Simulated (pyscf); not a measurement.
O=Mo(=O)(OH)–Cl + H₂ → O=MoH(OH)(OH)–Cl (addition across a multiple bond or ene-type step; singlet surface; H–H broken, H–O, H–Mo formed). Optimised with ωB97X-D3(BJ)/def2-SVP in PySCF. Rate constants from transition-state theory at the high-pressure limit, ωB97M-D3(BJ)/def2-TZVP energies (ideal gas, 1 atm, RRHO with modes under 100 cm⁻¹ raised to 100, one conformer, R ln 2 for chiral ones without a mode under 150 cm⁻¹; no tunnelling), k in cm³ molecule⁻¹ s⁻¹.

| T (K) | 1000/T | log10 k |
|---|---|---|
| 298 | 3.354 | -41.98 |
| 600 | 1.667 | -27.22 |
| 900 | 1.111 | -22.30 |
| 1200 | 0.833 | ? |

**Question.** Fit an Arrhenius line to the three values, give the activation energy, and predict k at 1200 K.

**Answer.** Least squares gives log10 k = -12.58 − 8.77 × 1000/T, so Ea = 8.77 × ln 10 × 1.987 = 40.1 kcal/mol, against an electronic barrier of 37.7. At 1200 K the line gives -19.89; the computed value is -19.77 (ΔG‡ = 79.0 kcal/mol), a factor 1.3 over the line, since the plot is curved. The saddle is chiral like the oxychloride reactant, but has a mode under 150 cm⁻¹, so only the reactant gets R ln 2; this makes every k here a factor 2 too low and leaves Ea unchanged. At the saddle there is also a short H–Mo contact that neither side keeps. This is the saddle that the search found; another between the same sides may lie lower. Elements past Kr carry the def2 core potentials, without spin-orbit coupling.
